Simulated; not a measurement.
The gradient vanishes at this geometry of BH3 (point group Cs).

```xyz
4

B      0.2857    -0.2011    -0.3634
H     -0.9155    -0.2867     0.1415
H     -0.0656    -0.4077     0.8774
H      0.6953     0.8956    -0.6555
```
Charge 0, spin multiplicity 3.

**Question.** Minimum or saddle, according to PBE/cc-pVDZ, unrestricted?

**Answer.** Minimum. Vibrational wavenumbers (cm⁻¹): 816, 836, 1206, 1941, 2124, 2648. At this level the state lies 326.8 kJ/mol above the end found at multiplicity 1. At this point <S²> = 2.00.
